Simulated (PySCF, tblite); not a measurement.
# C5H10: changes of charge, electronic excitations, EPR parameters

Aim: compute the changes of charge, electronic excitations, EPR parameters of C5H10 (`C/C=C/CC`).

Programs: tblite 0.8.0 and PySCF 2.14.0, with routines of our own; each step states its level. All values are computed. Atoms count from 0.

## 1. The starting structure

15 atoms, charge 0, multiplicity 1; geometry from: start built from the parent or by distance geometry.

## 2. Relaxing the molecule with GFN2-xTB

The job: settings as JSON, then the geometry in Å.

```
{"job": {"kind": "relax", "xc": "GFN2-xTB", "basis": "xTB"}, "charge": 0, "multiplicity": 1}
C      2.550000    -0.307100     0.234700
C      1.173700    -0.262100    -0.423800
C      0.047400    -0.362600     0.281300
C     -1.327800    -0.315900    -0.388200
C     -2.145100     0.860000     0.112000
H      3.100500    -1.147100    -0.157000
H      3.076100     0.627400    -0.000400
H      2.484900    -0.391100     1.333400
H      1.178600    -0.179500    -1.485400
H      0.039000    -0.460300     1.366800
H     -1.860400    -1.260000    -0.118500
H     -1.248500    -0.309700    -1.460300
H     -3.140500     0.857500    -0.355100
H     -2.279500     0.842800     1.177300
H     -1.657000     1.823500    -0.160600
```

Run with:

```
$ OMP_NUM_THREADS=1 python redox_run.py task.json out
```

One launch serves the whole session: the jobs run in the order shown.

The program printed:

```text
step      E/eV     max force
  0    -429.19043    1.888
  1    -429.27343    0.538
  2    -429.28272    0.441
  3    -429.29057    0.215
  4    -429.29311    0.096
  5    -429.29372    0.072
  6    -429.29463    0.066
  7    -429.29492    0.045
  8    -429.29512    0.030
  9    -429.29527    0.028
 10    -429.29541    0.025
 11    -429.29551    0.022
 12    -429.29559    0.021
 13    -429.29567    0.021
 14    -429.29575    0.022
 15    -429.29580    0.016
 16    -429.29583    0.015
 17    -429.29586    0.012
 18    -429.29588    0.011
 19    -429.29589    0.011
 20    -429.29590    0.010
 21    -429.29592    0.010
```

Along the way:

```
step  energy from step 0 (eV)  largest force (eV/Å)
   0                   0.0000                1.8879
   1                  -0.0830                0.5377
   2                  -0.0923                0.4406
   3                  -0.1001                0.2152
   4                  -0.1027                0.0956
   5                  -0.1033                0.0723
   6                  -0.1042                0.0665
   7                  -0.1045                0.0454
   8                  -0.1047                0.0299
   9                  -0.1048                0.0279
  10                  -0.1050                0.0254
  11                  -0.1051                0.0220
  12                  -0.1052                0.0212
  13                  -0.1052                0.0211
  14                  -0.1053                0.0218
  15                  -0.1054                0.0164
  16                  -0.1054                0.0149
  17                  -0.1054                0.0116
  18                  -0.1055                0.0107
  19                  -0.1055                0.0106
  20                  -0.1055                0.0100
  21                  -0.1055                0.0096
```

Close pairs (by a distance rule), those that changed most:

```
  bond  before (Å)  after (Å)  change (Å)
 C2–C3       1.530      1.496      -0.034
 C0–C1       1.526      1.493      -0.034
C4–H14       1.114      1.088      -0.026
C3–H10       1.117      1.094      -0.023
 C1–H8       1.065      1.083      +0.018
C3–H11       1.075      1.092      +0.017
 C0–H7       1.104      1.087      -0.016
C4–H13       1.074      1.088      +0.014
```

The final coordinates are the input of the step that follows.

## 3. Infrared spectrum with GFN2-xTB

The job: settings as JSON, then the geometry in Å.

```
{"job": {"kind": "ir", "xc": "GFN2-xTB", "basis": "xTB"}, "charge": 0, "multiplicity": 1}
C      2.526894    -0.297033     0.232906
C      1.174006    -0.270018    -0.396892
C      0.031781    -0.356834     0.262507
C     -1.322454    -0.332758    -0.372800
C     -2.142684     0.864529     0.106412
H      3.105047    -1.136040    -0.154128
H      3.073692     0.615264    -0.004569
H      2.453155    -0.391172     1.313651
H      1.165952    -0.179949    -1.476283
H      0.036659    -0.441687     1.342302
H     -1.854949    -1.253136    -0.114950
H     -1.219343    -0.295036    -1.459019
H     -3.129008     0.858788    -0.352128
H     -2.263946     0.837002     1.187087
H     -1.643629     1.794060    -0.157921
```

The program printed:

```text
mode    cm-1     km/mol
  1      69.2      0.32
  2     156.6      0.01
  3     179.9      1.38
  4     196.2      0.28
  5     292.0      0.67
  6     403.3      0.27
  7     488.2      0.01
  8     731.8      0.36
  9     820.1      6.56
 10     918.3      4.38
 11     988.4     18.95
 12    1007.8     16.55
 13    1032.2      0.56
 14    1048.1      0.36
 15    1085.3      1.61
 16    1133.9     11.09
 17    1163.0      1.49
 18    1236.5      1.34
 19    1274.1      9.22
 20    1298.5      0.51
 21    1336.9      1.45
 22    1403.8      2.70
 23    1409.9      0.39
 24    1480.4      3.88
 25    1481.9      0.07
 26    1489.0      4.76
 27    1501.5      2.29
 28    1506.8      2.09
 29    1747.3      0.83
 30    2947.0     44.60
 31    2983.3     28.84
 32    2995.1     33.77
 33    3010.7     37.31
 34    3031.0     44.73
 35    3032.7     42.41
 36    3036.7      2.64
 37    3039.0     27.78
 38    3044.4      0.83
 39    3055.3    169.17
ZPE 353.235  H(298)-E 373.848  G(298)-E 274.763 kJ/mol  S 332.33 J/(mol K)
```

Which atoms move in the most intense modes:

```
cm⁻¹  km/mol                         atoms
2947    44.6                      H10 90 %
2983    28.8                      H11 89 %
2995    33.8              H5 50 %, H6 41 %
3011    37.3              H6 52 %, H5 43 %
3031    44.7            H12 69 %, H13 20 %
3033    42.4  H13 50 %, H14 27 %, H12 13 %
3039    27.8  H14 64 %, H13 19 %, H12 12 %
3055   169.2     H8 43 %, H9 35 %, H7 12 %
```

## 4. Optimising the geometry at PBE0-D3(BJ)/def2-SVP

Settings changed since step 3:

```diff
@@ -1,2 +1,2 @@
-{"job": {"kind": "ir", "xc": "GFN2-xTB", "basis": "xTB"}, "charge": 0, "multiplicity": 1}
+{"job": {"xc": "PBE0", "basis": "def2-SVP", "d3": "d3bj", "grid": 1, "kind": "geom"}, "charge": 0, "multiplicity": 1}
 C      2.526894    -0.297033     0.232906
```

The program printed:

```text
step   0  E = -196.15581216  max force = 0.016923
step   1  E = -196.15759914  max force = 0.003021
step   2  E = -196.15763002  max force = 0.000104
step   3  E = -196.15763054  max force = 0.000044
optimisation converged
```

Wall time 18 s (1 thread of Intel Xeon Platinum 8488C, shared host); peak memory 0.52 GiB.

Step by step:

```
step  energy from step 0 (eV)  largest force component (eV/Å)
   0                   0.0000                          0.8702
   1                  -0.0486                          0.1553
   2                  -0.0495                          0.0053
   3                  -0.0495                          0.0023
```

Distances of close pairs at the start and the end, largest changes first:

```
  bond  before (Å)  after (Å)  change (Å)
 C2–H9       1.083      1.100      +0.017
 C1–H8       1.083      1.099      +0.016
 C1–C2       1.322      1.336      +0.015
C4–H13       1.088      1.102      +0.014
 C0–H6       1.090      1.103      +0.013
C4–H14       1.088      1.101      +0.013
 C0–H5       1.090      1.103      +0.013
C4–H12       1.088      1.101      +0.013
```

The final coordinates are the input of the step that follows.

```
                         at the end point                 value
  point group (found at 0.08 Å tolerance)                    C1
rotational constants (GHz, main isotopes)  17.207, 2.090, 2.035
                        dipole moment (D)                  0.06
```

## 5. Harmonic vibrations (C5H10): PBE0-D3(BJ)/def2-SVP

The job: settings as JSON, then the geometry in Å.

```
{"job": {"xc": "PBE0", "basis": "def2-SVP", "d3": "d3bj", "grid": 2, "kind": "hessian"}, "charge": 0, "multiplicity": 1}
C      2.546691    -0.303946     0.229077
C      1.192279    -0.275601    -0.397768
C      0.031366    -0.356724     0.259136
C     -1.326155    -0.316619    -0.369251
C     -2.169781     0.862297     0.107602
H      3.146990    -1.147805    -0.151229
H      3.115486     0.612050    -0.004239
H      2.485420    -0.396688     1.323676
H      1.163045    -0.182711    -1.492341
H      0.054060    -0.444225     1.355086
H     -1.861002    -1.255746    -0.136660
H     -1.221792    -0.286623    -1.466642
H     -3.172778     0.848214    -0.345850
H     -2.298590     0.844693     1.201768
H     -1.691633     1.819323    -0.152406
```

The program printed:

```text
coarse grid: 11632 points
cycle   1  E = -196.0909086287  dE =  2.200e-01  |g| = 3.499e-01  |ddm| = 3.654e+00
cycle   2  E = -196.0907590525  dE =  1.496e-04  |g| = 3.632e-01  |ddm| = 8.156e-01
cycle   3  E = -196.1275227255  dE = -3.676e-02  |g| = 2.317e-02  |ddm| = 4.135e-01
cycle   4  E = -196.1275295285  dE = -6.803e-06  |g| = 2.239e-02  |ddm| = 4.470e-02
cycle   5  E = -196.1276569413  dE = -1.274e-04  |g| = 4.831e-03  |ddm| = 2.485e-02
cycle   6  E = -196.1276627256  dE = -5.784e-06  |g| = 8.769e-04  |ddm| = 5.284e-03
final grid: 109760 points
cycle   7  E = -196.1576936749  dE = -2.566e-05  |g| = 7.421e-03  |ddm| = 2.933e-02
cycle   8  E = -196.1576915269  dE =  2.148e-06  |g| = 8.011e-03  |ddm| = 1.568e-02
cycle   9  E = -196.1577090062  dE = -1.748e-05  |g| = 2.451e-04  |ddm| = 8.143e-03
cycle  10  E = -196.1577090182  dE = -1.196e-08  |g| = 1.195e-04  |ddm| = 3.837e-04
cycle  11  E = -196.1577090216  dE = -3.421e-09  |g| = 3.887e-05  |ddm| = 1.535e-04
cycle  12  E = -196.1577090219  dE = -3.288e-10  |g| = 1.676e-05  |ddm| = 5.093e-05
cycle  13  E = -196.1577090220  dE = -7.265e-11  |g| = 1.409e-06  |ddm| = 1.794e-05
converged SCF energy = -196.1577090220

mode    cm-1
  1      91.2
  2     175.1
  3     210.8
  4     213.7
  5     308.8
  6     411.0
  7     491.2
  8     766.9
  9     813.4
 10     889.4
 11     962.5
 12    1002.0
 13    1036.5
 14    1055.0
 15    1092.4
 16    1120.5
 17    1177.9
 18    1259.7
 19    1298.1
 20    1317.4
 21    1359.2
 22    1391.0
 23    1397.7
 24    1448.7
 25    1452.4
 26    1459.9
 27    1467.2
 28    1478.4
 29    1781.1
 30    3040.4
 31    3040.8
 32    3051.7
 33    3098.9
 34    3115.8
 35    3137.3
 36    3141.6
 37    3145.6
 38    3152.1
 39    3157.4
ZPE 358.945  H(298)-E 379.077  G(298)-E 281.118 kJ/mol  S 328.56 J/(mol K)
```

Run time: 4.4 min. Hardware: 1 thread of Intel Xeon Platinum 8488C, shared host; peak memory 1.7 GiB.

Zero-point energy 358.94 kJ/mol (xTB gave 353.24).

## 6. Single point (C5H10): wB97X-D3(BJ)/ma-def2-TZVP

Geometry: PBE0-D3(BJ)/def2-SVP.

Settings changed since step 5:

```diff
@@ -1,2 +1,2 @@
-{"job": {"xc": "PBE0", "basis": "def2-SVP", "d3": "d3bj", "grid": 2, "kind": "hessian"}, "charge": 0, "multiplicity": 1}
+{"job": {"kind": "sp", "xc": "wB97X", "basis": "ma-def2-TZVP", "d3": "d3bj", "grid": 2}, "charge": 0, "multiplicity": 1}
 C      2.546691    -0.303946     0.229077
```

The program printed:

```text
coarse grid: 11632 points
cycle   1  E = -196.7211119119  dE =  4.845e-01  |g| = 2.249e-01  |ddm| = 2.681e+00
cycle   2  E = -196.7347897293  dE = -1.368e-02  |g| = 9.940e-02  |ddm| = 4.976e-01
cycle   3  E = -196.7371866262  dE = -2.397e-03  |g| = 3.210e-02  |ddm| = 1.263e-01
cycle   4  E = -196.7374901896  dE = -3.036e-04  |g| = 5.333e-03  |ddm| = 7.019e-02
cycle   5  E = -196.7374971036  dE = -6.914e-06  |g| = 2.963e-03  |ddm| = 1.365e-02
final grid: 109760 points
cycle   6  E = -196.7210202133  dE = -4.637e-05  |g| = 4.027e-03  |ddm| = 9.652e-02
cycle   7  E = -196.7210210575  dE = -8.442e-07  |g| = 3.663e-03  |ddm| = 1.186e-02
cycle   8  E = -196.7210241583  dE = -3.101e-06  |g| = 3.877e-04  |ddm| = 3.026e-03
cycle   9  E = -196.7210241918  dE = -3.350e-08  |g| = 1.701e-04  |ddm| = 1.141e-03
cycle  10  E = -196.7210241996  dE = -7.735e-09  |g| = 1.699e-05  |ddm| = 2.455e-04
converged SCF energy = -196.7210241996
```

Wall time 13 s (1 thread of Intel Xeon Platinum 8488C, shared host); peak memory 1 GiB.

## 7. Single point (C5H10+ (doublet)): wB97X-D3(BJ)/ma-def2-TZVP

Geometry: PBE0-D3(BJ)/def2-SVP, that of another charge or spin state.

Settings changed since step 6:

```diff
@@ -1,2 +1,2 @@
-{"job": {"kind": "sp", "xc": "wB97X", "basis": "ma-def2-TZVP", "d3": "d3bj", "grid": 2}, "charge": 0, "multiplicity": 1}
+{"job": {"kind": "sp", "xc": "wB97X", "basis": "ma-def2-TZVP", "d3": "d3bj", "grid": 2}, "charge": 1, "multiplicity": 2}
 C      2.546691    -0.303946     0.229077
```

The program printed:

```text
final grid: 109760 points
cycle   1  E = -196.3656315417  dE = -2.834e-02  |g| = 2.003e-01  |ddm| = 5.798e-01
cycle   2  E = -196.3755059003  dE = -9.874e-03  |g| = 1.477e-01  |ddm| = 2.956e-01
cycle   3  E = -196.3864418627  dE = -1.094e-02  |g| = 1.036e-02  |ddm| = 1.262e-01
cycle   4  E = -196.3865500475  dE = -1.082e-04  |g| = 5.415e-03  |ddm| = 1.548e-02
cycle   5  E = -196.3866002222  dE = -5.017e-05  |g| = 1.680e-03  |ddm| = 1.310e-02
cycle   6  E = -196.3866100447  dE = -9.822e-06  |g| = 7.832e-04  |ddm| = 4.573e-03
cycle   7  E = -196.3866116110  dE = -1.566e-06  |g| = 2.805e-04  |ddm| = 2.289e-03
cycle   8  E = -196.3866117980  dE = -1.870e-07  |g| = 1.039e-04  |ddm| = 1.013e-03
cycle   9  E = -196.3866118267  dE = -2.873e-08  |g| = 4.331e-05  |ddm| = 3.369e-04
cycle  10  E = -196.3866118348  dE = -8.018e-09  |g| = 2.095e-05  |ddm| = 1.598e-04
converged SCF energy = -196.3866118348
```

Run time: 24 s. Hardware: 1 thread of Intel Xeon Platinum 8488C, shared host; peak memory 1.2 GiB.

## 8. Optimising the geometry with GFN2-xTB

This step treats C₅H₁₀+ (doublet), labelled `C[CH][CH+]CC` (the label fixes atoms and charge, not where charge and spin sit).

The job: settings as JSON, then the geometry in Å.

```
{"job": {"kind": "relax", "xc": "GFN2-xTB", "basis": "xTB"}, "charge": 1, "multiplicity": 2}
C      2.562900    -0.310100     0.223800
C      1.181500    -0.266900    -0.420800
C      0.048800    -0.364300     0.262300
C     -1.328600    -0.302000    -0.389900
C     -2.173000     0.858500     0.118900
H      3.136000    -1.149500    -0.160000
H      3.115900     0.617900    -0.015200
H      2.496900    -0.387700     1.328700
H      1.172100    -0.189500    -1.493600
H      0.044700    -0.446900     1.360400
H     -1.867900    -1.259700    -0.143500
H     -1.230200    -0.293300    -1.466800
H     -3.184000     0.850600    -0.329300
H     -2.291200     0.842800     1.192900
H     -1.699100     1.836200    -0.151900
```

The program printed:

```text
step      E/eV     max force
  0    -415.63655    3.540
  1    -415.81552    1.613
  2    -415.85707    0.425
  3    -415.87781    0.335
  4    -415.89533    0.456
  5    -415.90495    0.188
  6    -415.90876    0.145
  7    -415.91181    0.128
  8    -415.91355    0.126
  9    -415.91476    0.084
 10    -415.91587    0.085
 11    -415.91697    0.087
 12    -415.91792    0.085
 13    -415.91884    0.077
 14    -415.92013    0.102
 15    -415.92243    0.185
 16    -415.92637    0.259
 17    -415.93194    0.317
 18    -415.93769    0.241
 19    -415.94347    0.210
 20    -415.94985    0.228
 21    -415.95605    0.261
 22    -415.96187    0.197
 23    -415.96608    0.173
 24    -415.96930    0.154
 25    -415.97099    0.221
 26    -415.97355    0.146
 27    -415.97538    0.129
 28    -415.97841    0.173
 29    -415.97940    0.105
 30    -415.98030    0.048
 31    -415.98069    0.064
 32    -415.98112    0.079
 33    -415.98146    0.060
 34    -415.98181    0.055
 35    -415.98226    0.070
 36    -415.98292    0.106
 37    -415.98366    0.101
 38    -415.98429    0.069
 39    -415.98485    0.063
 40    -415.98554    0.073
 41    -415.98644    0.137
 42    -415.98722    0.110
 43    -415.98810    0.080
 44    -415.98868    0.061
 45    -415.98910    0.056
 46    -415.98965    0.083
 47    -415.99034    0.084
 48    -415.99090    0.059
 49    -415.99141    0.067
 50    -415.99214    0.086
 51    -415.99323    0.132
 52    -415.99452    0.170
 53    -415.99591    0.145
 54    -415.99751    0.103
 55    -415.99801    0.090
 56    -415.99882    0.081
 57    -415.99932    0.067
 58    -415.99981    0.053
 59    -416.00026    0.057
 60    -416.00079    0.051
 61    -416.00119    0.053
 62    -416.00156    0.057
 63    -416.00193    0.070
 64    -416.00243    0.064
 65    -416.00293    0.050
 66    -416.00322    0.040
 67    -416.00347    0.050
 68    -416.00390    0.059
 69    -416.00439    0.071
 70    -416.00500    0.096
 71    -416.00570    0.099
 72    -416.00665    0.105
 73    -416.00735    0.129
 74    -416.00873    0.078
 75    -416.00952    0.055
 76    -416.00979    0.063
 77    -416.01003    0.047
 78    -416.01024    0.045
 79    -416.01067    0.047
 80    -416.01077    0.044
 81    -416.01093    0.034
 82    -416.01109    0.031
 83    -416.01122    0.027
 84    -416.01130    0.021
 85    -416.01137    0.022
 86    -416.01143    0.026
 87    -416.01152    0.025
 88    -416.01160    0.021
 89    -416.01168    0.014
 90    -416.01173    0.011
 91    -416.01175    0.012
 92    -416.01177    0.012
 93    -416.01179    0.014
 94    -416.01183    0.013
 95    -416.01186    0.010
 96    -416.01188    0.009
```

Step by step: (not every step is listed)

```
step  energy from step 0 (eV)  largest force (eV/Å)
   0                   0.0000                3.5402
   1                  -0.1790                1.6129
   2                  -0.2205                0.4247
   3                  -0.2413                0.3351
   4                  -0.2588                0.4557
   5                  -0.2684                0.1877
   6                  -0.2722                0.1454
   7                  -0.2753                0.1277
   8                  -0.2770                0.1258
  16                  -0.2898                0.2591
  24                  -0.3327                0.1544
  32                  -0.3446                0.0793
  40                  -0.3490                0.0728
  48                  -0.3544                0.0592
  56                  -0.3623                0.0813
  64                  -0.3659                0.0638
  72                  -0.3701                0.1050
  80                  -0.3742                0.0439
  88                  -0.3750                0.0213
  91                  -0.3752                0.0116
  92                  -0.3752                0.0121
  93                  -0.3752                0.0142
  94                  -0.3753                0.0132
  95                  -0.3753                0.0102
  96                  -0.3753                0.0090
```

Distances of close pairs at the start and the end, largest changes first:

```
  bond  before (Å)  after (Å)  change (Å)
 C0–C1       1.525      1.452      -0.073
 C2–C3       1.525      1.459      -0.066
 C1–C2       1.326      1.373      +0.046
C4–H14       1.120      1.092      -0.028
C3–H11       1.081      1.105      +0.024
 C0–H7       1.110      1.087      -0.023
C3–H10       1.126      1.106      -0.020
C4–H12       1.106      1.086      -0.020
```

The next job starts from the end point, and lists it.

## 9. Harmonic vibrations with GFN2-xTB

The job: settings as JSON, then the geometry in Å.

```
{"job": {"kind": "ir", "xc": "GFN2-xTB", "basis": "xTB"}, "charge": 1, "multiplicity": 2}
C      2.548450    -0.428002     0.250763
C      1.246063    -0.448096    -0.391767
C      0.101770     0.061068     0.170025
C     -1.202560     0.023743    -0.483038
C     -2.347169     0.657419     0.264434
H      2.937778    -1.450844     0.338870
H      3.287372     0.048622    -0.405161
H      2.542344     0.052725     1.225286
H      1.190444    -0.900314    -1.376331
H      0.160743     0.511607     1.154564
H     -1.444263    -1.028306    -0.724878
H     -1.118330     0.450768    -1.498743
H     -3.282105     0.522773    -0.271697
H     -2.452504     0.234640     1.264251
H     -2.183256     1.728065     0.399557
```

The program printed:

```text
mode    cm-1     km/mol
  1      52.7      0.74
  2     138.2      0.08
  3     159.2     11.27
  4     180.4     20.23
  5     188.7      0.55
  6     421.1      3.30
  7     461.1      0.34
  8     557.7     70.82
  9     763.6     26.48
 10     832.8      1.77
 11     899.6      7.78
 12     922.2     19.38
 13     973.3     10.42
 14     985.7     40.06
 15    1056.8      1.67
 16    1085.4    111.01
 17    1148.8      5.59
 18    1174.4      2.27
 19    1220.7     32.75
 20    1258.0     52.01
 21    1270.8    419.40
 22    1306.6    297.44
 23    1322.6     98.61
 24    1332.6     34.39
 25    1390.2    158.87
 26    1400.3     16.47
 27    1422.7     40.34
 28    1443.8     10.61
 29    1546.8    149.00
 30    2780.5     23.44
 31    2847.1     44.12
 32    2891.6     29.50
 33    2943.4    149.58
 34    2988.1     12.57
 35    3010.4     80.43
 36    3038.1      3.94
 37    3053.0      3.37
 38    3065.3      3.36
 39    3070.9      3.33
ZPE 338.574  H(298)-E 360.468  G(298)-E 257.172 kJ/mol  S 346.46 J/(mol K)
```

Which atoms move in the most intense modes:

```
cm⁻¹  km/mol                        atoms
1085   111.0             C3 32 %, C4 29 %
1271   419.4           H11 35 %, H10 33 %
1307   297.4             H6 38 %, H5 37 %
1323    98.6  C3 27 %, H11 18 %, H10 16 %
1390   158.9  H14 34 %, H13 34 %, C4 14 %
1547   149.0             C1 44 %, C2 38 %
2943   149.6             H6 57 %, H5 37 %
3010    80.4           H13 74 %, H14 21 %
```

(Continued in part 2 of 4.)
